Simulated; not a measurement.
Cartesian coordinates in Å:
```
C -1.703 -0.539 0.410
C -0.587 0.288 -0.136
N -0.815 1.253 -0.921
C 0.813 -0.064 0.349
N 1.814 0.420 -0.507
F 0.871 -1.462 0.513
H -1.614 -1.574 0.073
H -2.654 -0.124 0.082
H -1.668 -0.564 1.503
H 0.067 1.706 -1.170
H 0.965 0.348 1.353
H 2.742 0.314 -0.123
H 1.769 -0.003 -1.425
```

Charge 0, multiplicity 1.

Q: List the PBE/def2-TZVPP orbital energies in eV. (Best estimate.)

A: The calculation gave: Occupied: -659.58, -380.90, -379.97, -271.85, -270.27, -268.81, -29.73, -23.34, -22.25, -18.35, -16.91, -13.95, -13.28, -12.69, -12.54, -11.27, -10.23, -9.70, -9.45, -9.02, -8.54, -7.54, -6.84, -5.93. Lowest empty: -1.34, 0.18, 0.88, 1.25, 1.87, 2.33, 2.45, 2.73.
